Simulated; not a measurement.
## HF ··· CH2O2

The pair of HF (SMILES F, atoms 1–2) and CH2O2 (SMILES OC=O, atoms 3–7), both closed shells, in one local arrangement (a lower one may exist), relaxed at PBE0-D4/def2-TZVP:

```json
{"atom": "F1", "x (Å)": "0.0230", "y (Å)": "0.0098", "z (Å)": "-2.6369"}
{"atom": "H2", "x (Å)": "-0.3795", "y (Å)": "-0.1018", "z (Å)": "-1.7931"}
{"atom": "O3", "x (Å)": "0.2600", "y (Å)": "0.0690", "z (Å)": "1.8297"}
{"atom": "C4", "x (Å)": "0.2372", "y (Å)": "0.0643", "z (Å)": "0.5098"}
{"atom": "O5", "x (Å)": "-0.7330", "y (Å)": "-0.2010", "z (Å)": "-0.1526"}
{"atom": "H6", "x (Å)": "-0.6235", "y (Å)": "-0.1733", "z (Å)": "2.1486"}
{"atom": "H7", "x (Å)": "1.2156", "y (Å)": "0.3330", "z (Å)": "0.0945"}
```

Computed with an electronic-structure code (basis: def2-TZVPPD, with def2-QZVPPD for the basis limit); correlated methods freeze the cores. B3LYP uses VWN-RPA correlation. Extrapolation: Hartree–Fock as exp(−7.88 √X), correlation as X^−2.97. Interaction energies count from these two fragments, frozen as in the pair, with the counterpoise correction; negative means bound.

Task: What is the interaction energy by CCSD(T) at an estimated basis limit (MP2 extrapolated from triple and quadruple zeta, plus CCSD(T) − MP2 in triple zeta)? (To be estimated.)

Result: By the calculation: -36.5 kJ/mol. Hartree–Fock alone gives -32.0 kJ/mol at the basis limit. It counts from the two fragments frozen as in the pair.

The same quantity by other methods in triple zeta, and each one's difference from that estimate:
| method | E_int (kJ/mol) | difference |
| --- | --- | --- |
| PBE-D4 | -39.1 | -2.6 |
| revPBE-D4 | -34.1 | 2.4 |
| BLYP-D4 | -36.3 | 0.2 |
| r2SCAN-D4 | -40.5 | -4.0 |
| B97M-V | -37.6 | -1.1 |
| PBE0-D4 | -40.0 | -3.5 |
| B3LYP-D4 | -38.8 | -2.3 |
| HSE06-D4 | -39.8 | -3.3 |
| wB97X-V | -38.4 | -1.9 |
| wB97M-V | -37.9 | -1.4 |
| B2PLYP | -35.6 | 0.9 |
| HF | -32.0 | 4.5 |
| MP2 | -33.5 | 3.0 |
| CCSD | -33.2 | 3.3 |
| CCSD(T) | -34.0 | 2.5 |
Differences are method less estimate.

Task: Which atoms make the shortest contact between the fragments?

Result: H2 and O5, 1.68 Å apart.

Energy to bend the free fragments (PBE0-D4 minima) into their shapes in the pair, CCSD(T)/def2-TZVPPD: HF 1.4 kJ/mol; CH2O2 1.0 kJ/mol. This must be added to the interaction energy to get the binding energy from relaxed fragments.

Basis-set superposition shift (counterpoise-corrected less uncorrected): CCSD(T) 3.1; MP2 3.1; HF 0.2; PBE0-D4 0.3; wB97M-V 0.3 kJ/mol.

The T1 diagnostic stays at or below 0.017.

For scale, one of the runs: CCSD(T)/def2-TZVPPD, 208 basis functions, launched by `dft run in.yaml --threads 4 --pin off --events-out ev --progress --plain --max-ram 9574MiB`. Hardware: 4 CPU threads of an Intel Xeon Platinum 8488C, shared host. Wall time 46 s; peak host memory 3.1 GiB.
